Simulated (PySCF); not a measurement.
Lewis adducts of Al(F)3. Isolated molecules, 0 K electronic values unless said otherwise. One relaxed conformer stands for each flexible species; it need not be the lowest. Strings in code marks are SMILES.

All values below come from PySCF with PBE-D3(BJ)/def2-TZVP // B3LYP-D3(BJ)/def2-SVP. All candidates: neutral, multiplicity 1. 

```json
{
  "HOMO–LUMO gap": "7.38 eV",
  "LUMO": "-0.49 eV",
  "HOMO": "-7.87 eV"
}
```

### Question
Which member has these values?
(A) `[F][Al]([F])[F]`
(B) [Al(F)3(N(CH3)3)]
(C) [Al(F)3(NH3)]
(D) [Al(F)3(pyridine)]

### Answer
B, [Al(F)3(N(CH3)3)]. The others give `[F][Al]([F])[F]`: 7.11 eV, -2.49 eV, -9.61 eV; [Al(F)3(NH3)]: 6.90 eV, -1.36 eV, -8.26 eV; [Al(F)3(pyridine)]: 4.56 eV, -3.40 eV, -7.96 eV
